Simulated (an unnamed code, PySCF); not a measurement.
M06-2X/6-311+G** against CCSD(T) for carbonyl sulfide. Each level is taken at its own relaxed geometries (PySCF for M06-2X/6-311+G**; the unnamed code for the rest; where no basis is named, def2-TZVP; correlated levels with the program's default frozen cores; DFT functionals carry a dispersion term only where D3 is named; B3LYP without a tag has the VWN-RPA local term).

The structure compared is the lowest at CCSD(T) among those that both levels reach and that pass the checks made (modes over 15 cm⁻¹, clear bonding, no singlet with degenerate open orbitals and, where defined, T1 under 0.022 for singlets or 0.03 for open shells and <S²> within 0.1 of the pure value). Its geometry at CCSD(T):

```xyz
3

O     -1.2968     0.0218    -0.0257
C     -0.1358     0.0023    -0.0027
S      1.4326    -0.0241     0.0284
```
Charge 0, spin multiplicity 1.

```tsv
quantity	M06-2X/6-311+G**	B3LYP/6-31G*	HF/6-31G*	r2SCANh	CAM-B3LYP	MP2	CCSD(T)	M06-2X/6-311+G** − CCSD(T)
triplet above singlet (kcal/mol)	75.0	72.4	-	-	-	84.1	76.2	-1.2
mean O–C bond of the singlet (Å)	1.149	1.165	1.131	1.154	1.149	1.167	1.161	-0.013
mean S–C bond of the singlet (Å)	1.565	1.575	1.572	1.556	1.557	1.561	1.569	-0.004
highest mode of the singlet (cm⁻¹)	2176	2130	2306	2149	2154	2098	2090	+87
harmonic zero-point energy of the singlet (kcal/mol)	5.88	5.74	6.18	5.90	5.92	5.79	5.74	+0.13
```

A dash: that level gave no like point that passes the checks.

Energy differences are electronic, without zero-point terms. Open shells are unrestricted. Singlets are restricted at M06-2X/6-311+G**, MP2, CCSD(T). Singlets are unrestricted at B3LYP/6-31G*, HF/6-31G*, r2SCANh, CAM-B3LYP. CCSD(T) started from a stationary point reached with r2SCANh/def2-TZVP; MP2 started from a stationary point reached with r2SCANh/def2-TZVP. Only some starts were tried; other isomers or loose complexes may lie lower. Multiplicity 5 is left out (unconverged or unlike at the two levels, or too high above the lowest end found). Modes are matched by rank, not by symmetry. The multiplicity alone is fixed; the levels may sit in different spatial states. 

CCSD(T) is a level with limits of its own, so these are differences from it and not errors. Differences are taken before rounding.
Like structures have the same bonds, angles within 12° and torsions within 30°; open shells and d-metal species must also agree within 0.045 Å and 12 % in the top mode, and such a diatomic may not be both longer by over 0.015 Å and stiffer by over 3 % at one level, to screen out the grossest mismatches of electronic state.
Bonds are judged by distance (1.2 times the sum of covalent radii, 1.32 for bridging hydrogen, 1.5 where pieces are held stiffly; atoms across a flat four-ring of two O, N, S or halogen bridges, and doubly bridged s-block atoms, are not joined).
